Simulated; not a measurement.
Input file:

```yaml
crystal:
  periodic: [false, false, false]
  atoms:
    - {symbol: Hf, position_ang: [0.000000, 0.000000, 0.000000]}
    - {symbol: Ge, position_ang: [0.000000, 0.000000, 2.157000]}
basis:
  gaussian: {orbitals: def2-SVP}
magnetization: {spin_polarized: true, initial_magnetization: 0}
hamiltonian: {xc: {name: r2SCANh}}
```

```sh
$ dft run in.yaml --threads 1 --pin off --events-out ev --progress --plain --max-ram 2393MiB
```

Output:

```
637 factors; integrals over basis functions are off by at most 8.5e-4 eV
mean field evaluation 1: about -57806.3039 eV, gradient 2.6e1 eV
mean field evaluation 2: about -57767.0805 eV, gradient 7.4e1 eV
mean field evaluation 4: about -57811.0371 eV, gradient 1.2e1 eV
mean field evaluation 8: about -57812.0641 eV, gradient 1.6e-1 eV
mean field evaluation 16: about -57812.0642 eV, gradient 5.6e-5 eV
mean field evaluation 32: about -57812.0964 eV, gradient 4.0e-2 eV
mean field evaluation 64: about -57811.3885 eV, gradient 5.2e0 eV
mean field evaluation 96: about -57812.0853 eV, gradient 5.5e-1 eV
mean field -57812.09645519 eV, -2124.5553582819 hartree, gradient 2.2e-6 eV, S^2 0.451481; 12 other end points of the search recorded, 0 dependent functions left out
reference -57812.09647381 eV, -2124.5553589661 hartree; 22, 22 occupied and 42, 42 virtual orbitals, 637 factors
Total energy: -57812.09647381 eV, -2124.5553589661 hartree
```

Ran on 1 thread of Arm Neoverse V1, shared host: 52 s wall, 0.23 GiB peak host memory.
